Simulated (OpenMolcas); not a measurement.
# BNH4 (SMILES BN) at CISD/ANO-L-MB, part 2 of 2

OpenMolcas 26.06.

### Step 3. The distorted shape at the same level

run.input reads:

```
* BH4N CISD

&GATEWAY
  COORD
  6
  bohr
  B     -0.40948664    -0.95906813    -0.47971076
  N      0.10886523     1.60529022    -0.41092473
  H      0.42670016    -2.58514534     1.67713194
  H     -1.51270876    -1.80774414    -2.26285633
  H     -0.39701445     2.80772295    -1.79344836
  H      1.02708316     2.44432862     1.02621199
  BASIS = ANO-L-MB
  GROUP = NoSym

&SEWARD

&SCF
  PRORBITALS = 0

&MOTRA
  FROZEN = 2

&GUGA
  ELECTRONS = 12
  SPIN = 1
  INACTIVE = 6
  ACTIVE = 0
  CIALL = 1

&CPF
  SDCI
```

Started as:

```sh
$ export MOLCAS_MEM=1860
$ pymolcas run.input > run.log
```

The log of the run:

```text
--- Start Module: gateway ---

                                              &GATEWAY

                       available to each process: 1.9 GB of memory, 1 thread

++    Symmetry information:
      ---------------------

                    Character Table for C1

                             E
                    a        1  x, y, xy, Rz, z, xz, Ry, yz, Rx, I
--

++    Basis set information:
      ----------------------

      Basis set label: B.ANO-L...2S1P.

      Electronic valence basis set:
      ------------------
      Associated Effective Charge   5.000000 au
      Associated Actual Charge      5.000000 au
      Nuclear Model: Point charge

      Shell  nPrim  nBasis  Cartesian Spherical Contaminant
         s      14       2        X
         p       9       1        X

      Basis set label: N.ANO-L...2S1P.

      Electronic valence basis set:
      ------------------
      Associated Effective Charge   7.000000 au
      Associated Actual Charge      7.000000 au
      Nuclear Model: Point charge

      Shell  nPrim  nBasis  Cartesian Spherical Contaminant
         s      14       2        X
         p       9       1        X

      Basis set label: H.ANO-L...1S.

      Electronic valence basis set:
      ------------------
      Associated Effective Charge   1.000000 au
      Associated Actual Charge      1.000000 au
      Nuclear Model: Point charge

      Shell  nPrim  nBasis  Cartesian Spherical Contaminant
         s       8       1        X
--

++    Molecular structure info:
      -------------------------

                    ************************************************
                    **** Cartesian Coordinates / bohr, angstrom ****
                    ************************************************

     Center  Label                x              y              z                     x              y              z
        1      B1              -0.409487      -0.959068      -0.479711             -0.216691      -0.507517      -0.253852
        2      N2               0.108865       1.605290      -0.410925              0.057609       0.849483      -0.217452
        3      H3               0.426700      -2.585145       1.677132              0.225800      -1.368000       0.887500
        4      H4              -1.512709      -1.807744      -2.262856             -0.800491      -0.956617      -1.197452
        5      H5              -0.397014       2.807723      -1.793448             -0.210091       1.485783      -0.949052
        6      H6               1.027083       2.444329       1.026212              0.543509       1.293483       0.543048

                    ***************************************
                    *    InterNuclear Distances / bohr    *
                    ***************************************

               1 B1            2 N2            3 H3            4 H4            5 H5            6 H6
    1 B1       0.000000
    2 N2       2.617127        0.000000
    3 H3       2.827597        4.692627        0.000000
    4 H4       2.262069        4.208082        4.459727        0.000000
    5 H5       3.989333        1.900824        6.465792        4.771546        0.000000
    6 H6       3.989316        1.900650        5.106835        5.945472        3.179716        0.000000

                    *******************************************
                    *    InterNuclear Distances / angstrom    *
                    *******************************************

               1 B1            2 N2            3 H3            4 H4            5 H5            6 H6
    1 B1       0.000000
    2 N2       1.384924        0.000000
    3 H3       1.496300        2.483231        0.000000
    4 H4       1.197036        2.226821        2.359986        0.000000
    5 H5       2.111064        1.005873        3.421550        2.524994        0.000000
    6 H6       2.111055        1.005781        2.702421        3.146208        1.682633        0.000000

                    **************************************
                    *    Valence Bond Angles / degree    *
                    **************************************
                          Atom centers                 Phi
                      2 N2       1 B1       3 H3       119.00
                      2 N2       1 B1       4 H4       119.01
                      3 H3       1 B1       4 H4       121.99
                      1 B1       2 N2       5 H5       123.23
                      1 B1       2 N2       6 H6       123.24
                      5 H5       2 N2       6 H6       113.53

           ***************************************************************
           *              Valence Dihedral Angles / degree               *
           ***************************************************************
                    Atom centers                       Phi1     Phi2     Theta
           3 H3       1 B1       2 N2       5 H5        119.00   123.23   180.00
           3 H3       1 B1       2 N2       6 H6        119.00   123.24    -0.01
           4 H4       1 B1       2 N2       5 H5        119.01   123.23     0.01
           4 H4       1 B1       2 N2       6 H6        119.01   123.24   180.00
--

            Nuclear Potential Energy             31.64648539 au

--- Stop Module: gateway /rc=_RC_ALL_IS_WELL_ ---

--- Start Module: seward ---

                                              &SEWARD

                       available to each process: 1.9 GB of memory, 1 thread

[... 43 lines left out ...]
      Nuclear repulsion energy =   31.64648539
[... 40 lines left out ...]
++ Convergence information
                                   SCF        iterations: Energy and convergence statistics
[... 13 lines left out ...]
       Convergence after   9 Iterations
[... 3 lines left out ...]
 *                                             SCF/KS-DFT Program, Final results                                             *
 *                                                       Final Results                                                       *
[... 60 lines left out ...]
      Dipole Moment (debye):
[... 19 lines left out ...]
      *** WARNING: Default frozen orbitals is overwritten by user input.
[... 18 lines left out ...]
      Nuclear repulsion energy =   31.64648539
[... 99 lines left out ...]
       3   H3         0.22580000  -1.36800000   0.88750000
       4   H4        -0.80049100  -0.95661700  -1.19745200
       5   H5        -0.21009100   1.48578300  -0.94905200
       6   H6         0.54350900   1.29348300   0.54304800
      -----------------------------------------------------
      Nuclear repulsion energy =   31.64648539

      This is an  S D C I  calculation

      ONE-ELECTRON BASIS:
      ----------------------------

      Symmetry species                                   1

      Orbitals pre-frozen in MOTRA               2       2
      Orbitals used by this program             12      12
      Pre-deleted in MOTRA                       0       0
      Sum: No. of basis functions               14      14

      ORBITAL SPECIFICATION:
      -------------------------------

      Orbitals frozen here                       0       0
      Inactive orbitals                          6       6
      Active orbitals                            0       0
      Additional valence orbitals                0       0
      Virtual orbitals                           6       6
      Orbitals deleted here                      0       0
      Sum: Total no. of orbitals                12      12

      WAVE FUNCTION SPECIFICATION:
      ----------------------------

      Number of electrons in CI                 12
      Internal orbitals in CI                    6
      External orbitals in CI                    6
      Number of irreps                           1
      Spin quantum number                      0.0
      State symmetry                             1

      REFERENCE STATE:
      ------------------------------

      Number of reference states                 1
      One closed shell reference state

      OPTIONS:
      --------

      Print parameter                            5
      Pulay diagonalization
      First order interacting space

      INTERNAL CONFIGURATIONS

      NUMBER OF VALENCE STATES               1
      NUMBER OF DOUBLET COUPLED SINGLES      6
      NUMBER OF TRIPLET COUPLED DOUBLES     15
      NUMBER OF SINGLET COUPLED DOUBLES     21

      FULL-SPACE CONFIGURATIONS (FORMAL)

      NUMBER OF VALENCE STATES               1
      NUMBER OF DOUBLET COUPLED SINGLES     36
      NUMBER OF TRIPLET COUPLED DOUBLES    225
      NUMBER OF SINGLET COUPLED DOUBLES    441

      FULL-SPACE CONFIGURATIONS (REAL)

      NUMBER OF VALENCE STATES               1
      NUMBER OF DOUBLET COUPLED SINGLES     36
      NUMBER OF TRIPLET COUPLED DOUBLES    225
      NUMBER OF SINGLET COUPLED DOUBLES    441

      FORMAL NUMBER OF CONFIGURATIONS     703
        REAL NUMBER OF CONFIGURATIONS     703
  NUMBER OF TWO-ELECTRON INTEGRALS:                 3081

      STATISTICS FOR INTEGRALS, FIRST ENTRY 10**3-10**4

               0         0         0         0        94
             695       967       147        19       312
             720       111        14         0         0
               0         0         0         0         0

      REFERENCE ENERGY      -81.29532800
  ITER      TOTAL ENERGY          CORR ENERGY           DECREASE
   1         -81.29532800           0.00000000         -81.29532800
   2         -81.39814282          -0.10281482          -0.10281482
   3         -81.40442436          -0.10909636          -0.00628155
[... 4 lines of this table left out ...]
   8         -81.40532137          -0.10999337          -0.00000012

     CALCULATION CONVERGED

     FINAL CI ENERGY           -81.40532137
     FINAL CORRELATION ENERGY   -0.10999337  REFERENCE ENERGY     -81.29532800
     DAVIDSON CORR. ENERGY     -81.41311398
     DAVIDSON CORRECTION        -0.00779260  C0 =     0.966354
     SUM OF SQUARED CPX(BAR)    0.0662

     FIRST ORDER RELATIVISTIC CORRECTIONS
     MASS-VELOCITY               0.00000000
     1-EL DARWIN CONTACT         0.00000000
     TOTAL REL. CORRECTION       0.00000000
     REL. CI ENERGY            -81.40532137
     REL. CI+Q ENERGY          -81.41311398

      PRINTOUT OF CI-COEFFICIENTS LARGER THAN      0.05

      CONFIGURATION      1   COEFFICIENT  0.966354   REFERENCE

      ORBITALS       0  0  1  2  3  4  5  6
      OCCUPATION     0  0  2  2  2  2  2  2
      SPIN-COUPLING  0  0  3  3  3  3  3  3
      SYMMETRY       0  0  1  1  1  1  1  1

      CONFIGURATION     26   COEFFICIENT -0.068723   DOUBLET

      ORBITALS       0  7  1  2  3  4  5  6
      OCCUPATION     0  1  2  2  2  2  1  2
      SPIN-COUPLING  0  1  3  3  3  3  2  3
      SYMMETRY       0  1  1  1  1  1  1  1

      CONFIGURATION    731   COEFFICIENT -0.056390   SINGLET

      ORBITALS       0  7  1  2  3  4  5  6
      OCCUPATION     0  2  2  2  2  2  0  2
      SPIN-COUPLING  0  3  3  3  3  3  0  3
      SYMMETRY       0  1  1  1  1  1  1  1

      CONFIGURATION    775   COEFFICIENT -0.061556   SINGLET

      ORBITALS       0 12  1  2  3  4  5  6
      OCCUPATION     0  2  2  2  2  2  1  1
      SPIN-COUPLING  0  3  3  3  3  3  1  2
      SYMMETRY       0  1  1  1  1  1  1  1

++    Molecular orbitals:
      -------------------

      Title:  SDCI natural orbitals

      Molecular orbitals for symmetry species 1: a

          Orbital            1         2         3         4         5         6         7         8         9        10
          Occ. No.          2.0000    2.0000    1.9895    1.9849    1.9814    1.9792    1.9736    1.9678    0.0315    0.0275

        1 B1     1s        -0.0001    0.9998   -0.0670    0.0205    0.0414    0.0099    0.0000    0.0033   -0.1088   -0.0000
[... 12 lines of this table left out ...]
       14 H6     1s        -0.0003   -0.0002    0.0589    0.1341    0.1090    0.3917   -0.0000   -0.1154    0.1072    0.0000

          Orbital           11        12        13        14
          Occ. No.          0.0187    0.0184    0.0152    0.0121

        1 B1     1s         0.0192   -0.0526    0.1521   -0.0473
[... 12 lines of this table left out ...]
       14 H6     1s         1.1525    0.8006   -0.2353   -0.1388
--

++    Molecular charges:
      ------------------

      Mulliken charges per centre and basis function type
      ---------------------------------------------------

                B1      N2      H3      H4      H5      H6
      1s       1.9999  2.0002  0.9435  0.9821  0.6711  0.6718
      2s       0.9631  1.5460  0.0000  0.0000  0.0000  0.0000
      2px      0.4966  1.5514  0.0000  0.0000  0.0000  0.0000
[... 4 lines of this table left out ...]
      N-E      0.0749 -0.8064  0.0565  0.0179  0.3289  0.3282

      Total electronic charge=   16.000000

      Total            charge=    0.000000
--

++    Molecular properties:
      ---------------------

      Dipole Moment (debye):
      Origin of the operator (angstrom)=   -0.0627    0.2330   -0.2259
                   X=  5.9081E-01               Y=  2.7034E+00               Z=  1.5689E-01           Total=  2.7716E+00
      Quadrupole Moment (debye*angstrom):
      Origin of the operator (angstrom)=   -0.0627    0.2330   -0.2259
                  XX= -2.0126E+01              XY=  3.1770E-02              XZ=  1.4670E-01              YY= -1.9391E+01
                  YZ= -2.3017E-01              ZZ= -1.9851E+01
      In traceless form (debye*angstrom)
                  XX= -5.0501E-01              XY=  4.7654E-02              XZ=  2.2005E-01              YY=  5.9695E-01
                  YZ= -3.4525E-01              ZZ= -9.1943E-02
--

--- Stop Module: cpf /rc=_RC_ALL_IS_WELL_ ---

.##################.
.# Happy landing! #.
.##################.

    Timing: Wall=1.54 User=1.23 System=0.25
```

It took 1.8 s on 1 thread of Arm Neoverse V1, shared host; peak memory 0.37 GiB.

### Step 4. What came out

This closing draws on all 2 parts.

At CISD/ANO-L-MB, 2 core orbitals frozen:

| quantity | value |
| --- | --- |
| first shape: total energy | -81.40776 Eh |
| first shape: dipole moment (mean-field density) | 2.36 D |
| first shape: HOMO energy (Hartree–Fock orbitals) | -14.33 eV |
| first shape: LUMO energy (Hartree–Fock orbitals) | 2.13 eV |
| first shape: HOMO–LUMO gap (Hartree–Fock orbitals) | 16.46 eV |
| first shape: correlation energy (2 core orbitals frozen) | -104.2 mEh |
| distorted shape: total energy | -81.40532 Eh |
| distorted shape: dipole moment (mean-field density) | 2.27 D |
| distorted shape: HOMO energy (Hartree–Fock orbitals) | -13.12 eV |
| distorted shape: LUMO energy (Hartree–Fock orbitals) | 2.36 eV |
| distorted shape: HOMO–LUMO gap (Hartree–Fock orbitals) | 15.48 eV |
| distorted shape: correlation energy (2 core orbitals frozen) | -110.0 mEh |
| energy change with the B1–H3 bond stretched from 1.197 to 1.496 Å | 0.066 eV |

What this shows: With the B1–H3 bond stretched from 1.197 to 1.496 Å the energy rises by 0.07 eV (6.4 kJ/mol). The first shape isn't relaxed at this level, so the change isn't measured from a minimum. The minimal basis adds a large error of its own. Mulliken charges (distorted shape) of the mean-field density run from -0.90 on N2 to +0.33 on H5.
